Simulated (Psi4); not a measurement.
# SiPH3F− (SMILES F[SiH-]P): HF/aug-pcseg-2 (density fitting, sweep point 3), part 2 of 2

Psi4 1.11. Earlier steps stand in the parts before.

**3. Doublet neutral SiPH3F, same level**

File calc.inp:

```
memory 1.6 GB

molecule {
  0 2
  F     -2.75314199    -2.84201581     1.25031839
  Si    -1.50116064    -0.90275996    -0.96389260
  P      1.50535583     1.20417128     1.19699032
  H      0.27009855    -2.90689011    -1.96195146
  H      2.43814354     2.11673892    -1.04989404
  H      0.04072360     3.33075568     1.52842939
  units bohr
  symmetry c1
}

set basis aug-pcseg-2
set reference uhf
set puream true
set scf_type df
set maxiter 150

energy('hf')
print_variables()
```

Started as:

```console
$ psi4 calc.inp calc.out -n 1
```

calc.out:

```text
Psi4 1.11 release

   => Loading Basis Set <=

    Name: AUG-PCSEG-2
    Role: ORBITAL
    Keyword: BASIS

         ---------------------------------------------------------
                                   SCF
                              UHF Reference
                        1 Threads,   1525 MiB Core
         ---------------------------------------------------------

  ==> Geometry <==

    Molecular point group: c1
    Full point group: C1

    Geometry (in Bohr), charge = 0, multiplicity = 2:

       Center              X                  Y                   Z               Mass
    ------------   -----------------  -----------------  -----------------  -----------------
         F           -2.198557214259    -2.355529912876     0.850583380022    18.998403162730
         SI          -0.946575864259    -0.416274062876    -1.363627609978    27.976926534650
         P            2.059940605741     1.690657177124     0.797255310022    30.973761998420
         H            0.824683325741    -2.420404212876    -2.361686469978     1.007825032230
         H            2.992728315741     2.603224817124    -1.449629049978     1.007825032230
         H            0.595308375741     3.817241577124     1.128694380022     1.007825032230

  Running in c1 symmetry.

  Rotational constants: A =      0.57928  B =      0.12299  C =      0.10659 [cm^-1]
  Rotational constants: A =  17366.26756  B =   3687.17207  C =   3195.37571 [MHz]
  Nuclear repulsion =  141.611045440840684

  Charge       = 0
  Multiplicity = 2
  Electrons    = 41
  Nalpha       = 21
  Nbeta        = 20

  ==> Algorithm <==

  SCF Algorithm Type is DF.
  DIIS enabled.
  MOM disabled.
  Fractional occupation disabled.
  Guess Type is SAD.
  Energy threshold   = 1.00e-06
  Density threshold  = 1.00e-06
  Integral threshold = 1.00e-12

  ==> Primary Basis <==

  Basis Set: AUG-PCSEG-2
    Blend: AUG-PCSEG-2
    Number of shells: 73
    Number of basis functions: 215
    Number of Cartesian functions: 248
    Spherical Harmonics?: true
    Max angular momentum: 3

   => Loading Basis Set <=

    Name: (AUG-PCSEG-2 AUX)
    Role: JKFIT
    Keyword: DF_BASIS_SCF

  ==> Integral Setup <==

  DFHelper Memory: AOs need 0.142 GiB; user supplied 1.118 GiB.
  SCF_SUBTYPE=INCORE selected. In-core MEM_DF algorithm will be used.
  Using in-core AOs.

  ==> MemDFJK: Density-Fitted J/K Matrices <==

    J tasked:                   Yes
    K tasked:                   Yes
    wK tasked:                   No
    Memory [MiB]:              1144
    Algorithm:                 Core
    Schwarz Cutoff:           1E-12
    Mask sparsity (%):       1.7047
    Fitting Condition:        1E-10

   => Auxiliary Basis Set <=

  Basis Set: (AUG-PCSEG-2 AUX)
    Blend: DEF2-UNIVERSAL-JKFIT
    Number of shells: 119
    Number of basis functions: 387
    Number of Cartesian functions: 463
    Spherical Harmonics?: true
    Max angular momentum: 4

  Minimum eigenvalue in the overlap matrix is 9.1675578177E-05.
  Reciprocal condition number of the overlap matrix is 9.0463003706E-06.
    Using symmetric orthogonalization.

  ==> Pre-Iterations <==

  SCF Guess: Superposition of Atomic Densities via on-the-fly atomic UHF (no occupation information).

   -------------------------
    Irrep   Nso     Nmo
   -------------------------
     A        215     215
   -------------------------
    Total     215     215
   -------------------------

  ==> Iterations <==

                           Total Energy        Delta E     RMS |[F,P]|

   @DF-UHF iter SAD:  -730.15329720243119   -7.30153e+02   0.00000e+00
   @DF-UHF iter   1:  -730.83334819451466   -6.80051e-01   1.80943e-03 ADIIS/DIIS
   @DF-UHF iter   2:  -730.89627056134827   -6.29224e-02   1.18913e-03 ADIIS/DIIS
   @DF-UHF iter   3:  -730.91788776902126   -2.16172e-02   2.12799e-04 ADIIS/DIIS
   @DF-UHF iter   4:  -730.92116697631832   -3.27921e-03   7.93779e-05 DIIS
   @DF-UHF iter   5:  -730.92179287832289   -6.25902e-04   3.02780e-05 DIIS
   @DF-UHF iter   6:  -730.92190147514680   -1.08597e-04   1.24429e-05 DIIS
   @DF-UHF iter   7:  -730.92192300508475   -2.15299e-05   5.79467e-06 DIIS
   @DF-UHF iter   8:  -730.92192852033986   -5.51526e-06   2.77346e-06 DIIS
   @DF-UHF iter   9:  -730.92193007314029   -1.55280e-06   1.45795e-06 DIIS
   @DF-UHF iter  10:  -730.92193054691688   -4.73777e-07   8.40459e-07 DIIS
  Energy and wave function converged.

  ==> Post-Iterations <==

   @Spin Contamination Metric:   1.875860719E-02
   @S^2 Expected:                7.500000000E-01
   @S^2 Observed:                7.687586072E-01
   @S   Expected:                5.000000000E-01
   @S   Observed:                5.000000000E-01

    Orbital Energies [Eh]
    ---------------------

    Alpha Occupied:

       1A    -79.892692     2A    -68.785727     3A    -26.252635
       4A     -7.481809     5A     -6.172510     6A     -5.378920
       7A     -5.375928     8A     -5.375007     9A     -4.284170
      10A     -4.276154    11A     -4.275281    12A     -1.548777
      13A     -0.885441    14A     -0.735774    15A     -0.645127
      16A     -0.637212    17A     -0.588734    18A     -0.542013
      19A     -0.451162    20A     -0.433387    21A     -0.360549

    Alpha Virtual:

      22A      0.022885    23A      0.032286    24A      0.034863
      25A      0.042724    26A      0.054424    27A      0.056752
      28A      0.067475    29A      0.072359    30A      0.087591
      31A      0.093224    32A      0.105145    33A      0.110883
      34A      0.126819    35A      0.136545    36A      0.147703
      37A      0.154323    38A      0.161421    39A      0.169885
      40A      0.174794    41A      0.175610    42A      0.182046
      43A      0.189106    44A      0.196060    45A      0.203348
      46A      0.209059    47A      0.219907    48A      0.227240
      49A      0.236283    50A      0.240701    51A      0.242693
      52A      0.254918    53A      0.263507    54A      0.278636
      55A      0.288438    56A      0.303483    57A      0.309887
      58A      0.324768    59A      0.329570    60A      0.336137
      61A      0.354369    62A      0.363106    63A      0.387155
      64A      0.388704    65A      0.407408    66A      0.414540
      67A      0.423453    68A      0.434541    69A      0.436044
      70A      0.439537    71A      0.446687    72A      0.452263
      73A      0.455136    74A      0.458825    75A      0.469920
      76A      0.475782    77A      0.486713    78A      0.488800
      79A      0.492712    80A      0.499805    81A      0.507091
      82A      0.516049    83A      0.534065    84A      0.538410
      85A      0.544904    86A      0.555017    87A      0.568427
      88A      0.578721    89A      0.600329    90A      0.602515
      91A      0.608862    92A      0.617542    93A      0.627257
      94A      0.638901    95A      0.666905    96A      0.678130
      97A      0.693616    98A      0.722063    99A      0.733012
     100A      0.740778   101A      0.761569   102A      0.799695
     103A      0.819052   104A      0.854912   105A      0.875513
     106A      0.885691   107A      0.896086   108A      0.913500
     109A      0.930769   110A      0.958257   111A      0.974661
     112A      1.018361   113A      1.056085   114A      1.073184
     115A      1.092475   116A      1.103588   117A      1.113354
     118A      1.123937   119A      1.127362   120A      1.158994
     121A      1.179782   122A      1.214132   123A      1.236877
     124A      1.303420   125A      1.331315   126A      1.343573
     127A      1.410165   128A      1.446939   129A      1.475670
     130A      1.492257   131A      1.502328   132A      1.564937
     133A      1.601145   134A      1.682624   135A      1.731751
     136A      1.770343   137A      1.807947   138A      1.853971
     139A      1.870750   140A      1.902893   141A      1.986807
     142A      1.994891   143A      2.055363   144A      2.081119
     145A      2.109761   146A      2.159852   147A      2.171995
     148A      2.191181   149A      2.207484   150A      2.258005
     151A      2.272289   152A      2.320541   153A      2.354686
     154A      2.409056   155A      2.456036   156A      2.503651
     157A      2.568121   158A      2.599741   159A      2.728160
     160A      2.738255   161A      2.763422   162A      2.783650
     163A      2.980709   164A      3.553819   165A      3.638714
     166A      3.701378   167A      3.726247   168A      3.746333
     169A      3.759233   170A      3.770550   171A      3.801984
     172A      3.872771   173A      3.878024   174A      4.117940
     175A      4.140631   176A      4.148497   177A      4.199169
     178A      4.203802   179A      4.267031   180A      4.277256
     181A      4.323919   182A      4.467600   183A      4.493557
     184A      4.585841   185A      4.629601   186A      4.703096
     187A      4.737324   188A      4.756678   189A      4.844938
     190A      4.900995   191A      4.927861   192A      4.950051
     193A      4.984608   194A      5.006544   195A      5.020011
     196A      5.029441   197A      5.050971   198A      5.081266
     199A      5.104470   200A      5.221208   201A      5.266890
     202A      5.325309   203A      5.333246   204A      5.409436
     205A      5.519607   206A      5.575517   207A      5.615130
     208A      6.034001   209A      8.359613   210A      8.380158
     211A      8.463080   212A      8.492987   213A      8.738027
     214A     15.154390   215A     20.388800

    Beta Occupied:

       1A    -79.891137     2A    -68.780050     3A    -26.249716
       4A     -7.480150     5A     -6.163469     6A     -5.375136
       7A     -5.374912     8A     -5.370619     9A     -4.273022
      10A     -4.272674    11A     -4.263653    12A     -1.540954
      13A     -0.871918    14A     -0.714814    15A     -0.636200
      16A     -0.621442    17A     -0.566094    18A     -0.533145
      19A     -0.440083    20A     -0.388399

    Beta Virtual:

      21A     -0.008114    22A      0.029148    23A      0.033762
      24A      0.036231    25A      0.044211    26A      0.055099
      27A      0.057677    28A      0.069151    29A      0.073640
      30A      0.088769    31A      0.105924    32A      0.119268
      33A      0.121547    34A      0.128568    35A      0.137884
      36A      0.155009    37A      0.159551    38A      0.166526
      39A      0.172374    40A      0.177628    41A      0.182883
      42A      0.186835    43A      0.190344    44A      0.199561
      45A      0.207821    46A      0.211418    47A      0.223693
      48A      0.232022    49A      0.237558    50A      0.243230
      51A      0.250982    52A      0.261455    53A      0.269777
      54A      0.281822    55A      0.295467    56A      0.309774
      57A      0.314208    58A      0.337211    59A      0.338157
      60A      0.342835    61A      0.356524    62A      0.372386
      63A      0.389645    64A      0.395188    65A      0.414297
      66A      0.416787    67A      0.426046    68A      0.436149
      69A      0.439738    70A      0.445908    71A      0.449532
      72A      0.456534    73A      0.459759    74A      0.464624
      75A      0.472346    76A      0.483061    77A      0.488080
      78A      0.490719    79A      0.495762    80A      0.501561
      81A      0.510379    82A      0.517059    83A      0.537814
      84A      0.543567    85A      0.550571    86A      0.560955
      87A      0.572668    88A      0.585321    89A      0.605969
      90A      0.606655    91A      0.614696    92A      0.618937
      93A      0.633101    94A      0.645525    95A      0.671728
      96A      0.693074    97A      0.698443    98A      0.727144
      99A      0.734767   100A      0.742735   101A      0.766849
     102A      0.801665   103A      0.824089   104A      0.859809
     105A      0.881189   106A      0.891318   107A      0.906528
     108A      0.919588   109A      0.946555   110A      0.962095
     111A      0.983375   112A      1.032120   113A      1.064703
     114A      1.076918   115A      1.095061   116A      1.110584
     117A      1.115892   118A      1.127111   119A      1.130919
     120A      1.162254   121A      1.189400   122A      1.222265
     123A      1.243317   124A      1.313027   125A      1.333992
     126A      1.347548   127A      1.415575   128A      1.452304
     129A      1.477715   130A      1.497197   131A      1.509187
     132A      1.578422   133A      1.613873   134A      1.691597
     135A      1.743931   136A      1.778530   137A      1.817569
     138A      1.861115   139A      1.873633   140A      1.908818
     141A      1.992902   142A      2.003631   143A      2.070771
     144A      2.092441   145A      2.118481   146A      2.163877
     147A      2.177582   148A      2.197137   149A      2.214999
     150A      2.265559   151A      2.279198   152A      2.327591
     153A      2.361844   154A      2.416273   155A      2.464073
     156A      2.506110   157A      2.570787   158A      2.608746
     159A      2.735368   160A      2.740937   161A      2.766192
     162A      2.785541   163A      2.983459   164A      3.559099
     165A      3.644100   166A      3.704503   167A      3.730088
     168A      3.750746   169A      3.762020   170A      3.771348
     171A      3.804139   172A      3.875664   173A      3.882771
     174A      4.118469   175A      4.141549   176A      4.150137
     177A      4.203563   178A      4.207287   179A      4.267475
     180A      4.278047   181A      4.326988   182A      4.471145
     183A      4.494040   184A      4.590134   185A      4.632127
     186A      4.704367   187A      4.739068   188A      4.757292
     189A      4.848978   190A      4.903009   191A      4.931001
     192A      4.952914   193A      4.985179   194A      5.008234
     195A      5.021262   196A      5.030719   197A      5.051939
     198A      5.082564   199A      5.106134   200A      5.223214
     201A      5.269104   202A      5.326571   203A      5.335125
     204A      5.409922   205A      5.521062   206A      5.576128
     207A      5.617221   208A      6.037382   209A      8.363896
     210A      8.385106   211A      8.467666   212A      8.495722
     213A      8.741811   214A     15.164427   215A     20.390469

    Final Occupation by Irrep:
              A
    DOCC [    20 ]
    SOCC [     1 ]
    NA   [    21 ]
    NB   [    20 ]

  @DF-UHF Final Energy:  -730.92193054691688

   => Energetics <=

    Nuclear Repulsion Energy =            141.6110454408406838
    One-Electron Energy =               -1296.8793740748051277
    Two-Electron Energy =                 424.3463980870476462
    Total Energy =                       -730.9219305469168830

  UHF NO Occupations:
  HONO-2 :   19  A 1.9992368
  HONO-1 :   20  A 1.9918914
  HONO-0 :   21  A 1.0000000
  LUNO+0 :   22  A 0.0081086
  LUNO+1 :   23  A 0.0007632
  LUNO+2 :   24  A 0.0003227
  LUNO+3 :   25  A 0.0001405

Computation Completed

Properties will be evaluated at   0.000000,   0.000000,   0.000000 [a0]

Properties computed using the SCF density matrix

 Multipole Moments:

 ------------------------------------------------------------------------------------
     Multipole            Electronic (a.u.)      Nuclear  (a.u.)        Total (a.u.)
 ------------------------------------------------------------------------------------

 L = 1.  Multiply by 2.5417464519 to convert [e a0] to [Debye]
 Dipole X            :         -2.1657149            2.2727521            0.1070371
 Dipole Y            :         -1.5068575            2.3323137            0.8254563
 Dipole Z            :          1.4954262           -2.1593276           -0.6639014
 Magnitude           :                                                    1.0647066

 ------------------------------------------------------------------------------------

	total time  =          2 seconds =       0.03 minutes

  Variable Map:
  ----------------------------------------------------------------------------
  "CURRENT ENERGY"           =>    -730.921930546917
  "CURRENT REFERENCE ENERGY" =>    -730.921930546917
  "DD SOLVATION ENERGY"      =>       0.000000000000
  "HF KINETIC ENERGY"        =>     732.569302074690
  "HF POTENTIAL ENERGY"      =>   -1463.491232621607
  "HF TOTAL ENERGY"          =>    -730.921930546917
  "HF VIRIAL RATIO"          =>       1.997751241387
  "NUCLEAR REPULSION ENERGY" =>     141.611045440841
  "ONE-ELECTRON ENERGY"      =>   -1296.879374074805
  "PCM POLARIZATION ENERGY"  =>       0.000000000000
  "PE ENERGY"                =>       0.000000000000
  "SCF ITERATION ENERGY"     =>    -730.921930546917
  "SCF ITERATIONS"           =>      10.000000000000
  "SCF TOTAL ENERGY"         =>    -730.921930546917
  "TWO-ELECTRON ENERGY"      =>     424.346398087048

  Array Variable Map:
  ----------------------------------------------------------------------------
  "CURRENT DIPOLE"           =>       0.107037142350 ... -0.663901448383 1 by 3
  "SCF DIPOLE"               =>       0.107037142350 ... -0.663901448383 1 by 3
  "SCF TOTAL ENERGIES"       =>    -730.153297202431 ... -730.921930546917 1 by 11

    Psi4 run time: 0:00:02.81
```

Wall time 3.9 s (1 thread of Intel Xeon Platinum 8488C (Sapphire Rapids), shared host); peak memory 0.37 GiB.

**4. Results**

What follows sums up all 2 parts.

Level: HF/aug-pcseg-2 (density fitting, sweep point 3).

| quantity | value |
| --- | --- |
| singlet SiPH3F−: total energy | -730.95858 Eh |
| singlet SiPH3F−: HOMO energy | -2.09 eV |
| singlet SiPH3F−: LUMO energy | 3.40 eV |
| singlet SiPH3F−: HOMO–LUMO gap (to an unbound level, set by the basis) | 5.49 eV |
| doublet neutral SiPH3F: total energy | -730.92193 Eh |
| doublet neutral SiPH3F: dipole moment | 2.71 D |
| doublet neutral SiPH3F: HOMO energy (highest over α and β) | -9.81 eV |
| doublet neutral SiPH3F: LUMO energy (lowest over α and β) | -0.22 eV |
| doublet neutral SiPH3F: ⟨S²⟩ | 0.769 |
| vertical detachment energy (to the doublet neutral) | 0.997 eV |

**Reading.** The vertical ionisation energy comes to 1.00 eV (96.2 kJ/mol). −ε(HOMO) before ionisation, 2.09 eV, is 1.09 eV above this ionisation energy.
